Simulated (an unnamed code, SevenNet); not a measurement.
**Bulk modulus B0 of chalcopyrite ZnSnP₂ at several levels of theory**

No measured value is used here.

```tsv
level (code)	value (GPa)	cell (Å³/atom)
SevenNet-l3i5 (SevenNet)	61.3	23.30
LDA (unnamed code)	78.1	21.69
PBE (unnamed code)	64.8	23.24
PBE-D4 (unnamed code)	___	22.38
r²SCAN-D4 (unnamed code)	75.8	22.35
```

Question: Fill in the missing entries.

Answer: 
- PBE-D4 (unnamed code), value (GPa): 72.1

SevenNet-l3i5, LDA, PBE, PBE-D4, r²SCAN-D4: the relaxation could not lower the start's symmetry, so the cell can be a saddle point above a distorted one. Each level is taken at its own relaxed cell. Cutoffs differ between the levels. The unnamed code's density-functional and Hartree–Fock values are scalar-relativistic unless marked +SOC, with PAW data made under PBE.

Machine-learned potentials (SevenNet-l3i5) are trained on DFT data, which may include these solids.
